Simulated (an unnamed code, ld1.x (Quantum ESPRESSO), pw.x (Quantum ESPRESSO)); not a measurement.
**astatine (diamond): variants of one TM potential in the solid**

* Element: At
* Generator: ld1.x (Quantum ESPRESSO) 7.5
* Type: norm-conserving Troullier–Martins (Kleinman–Bylander form)
* Functional: LDA (PW92)
* Relativity: scalar-relativistic
* Frozen core: [Xe] 4f14 5d10
* Valence charge: 7
* Reference configuration: 6s2 6p5
* Partial waves: 6p (bound): rc 2.15 bohr; 6s (bound): rc 1.80 bohr
* Local potential: the s channel
* Core correction: a·sin(br)/r model core inside 1.70 bohr

Crystal test: diamond At in pw.x 7.5, no spin, 8³ k-points, Fermi–Dirac smearing 0.01 Ry, cutoffs set for each file from its atomic test. The reference is all-electron LAPW (unnamed code) with the same functional, mesh and smearing; V0 and B0 come from Birch–Murnaghan fits to the pressures at five volumes. Errors are pseudo minus all-electron; Δ is the rms difference of the E(V) curves that follow from these fits, minima aligned, over ±6 % about the mean V0. Mesh and smearing are coarse, so the numbers serve the comparison and aren't converged zero-temperature values; the lattice is a test structure that the element need not adopt.

All-electron: a0 = 7.851 Å (V0 = 60.49 Å³/atom), B0 = 14.9 GPa.

Base: This is a poor potential for the solid. The pseudo pressure rises with volume over the whole range, a mechanical instability.

A dash in a converged row means that the minimum lies outside the volumes sampled.

```csv
change,cutoffs (Ry),pw.x,mean pressure error (GPa)
base,70/280,converged,-3.92
"all radii but the core radius scaled by about 1.04 (s 1.86, p 2.24 bohr)",70/280,converged,-3.92
core correction none,70/280,converged,-3.97
wave 6p (bound): rc 2.15 bohr becomes 6p (bound): rc 2.58 bohr,70/280,converged,-3.92
local potential the p channel,70/280,converged,-2.27
```

**Question.** Give the row for: wave 6s (bound): rc 1.80 bohr becomes 6s (bound): rc 2.30 bohr.

**Answer.** pw.x: converged; mean pressure error (GPa): -4.12.

Cost: 6 of the runs behind this took 1.5 to 1.6 s of wall time each (median 1.5 s), on one thread of Arm Neoverse V2. The hosts were shared, so the times are rough.
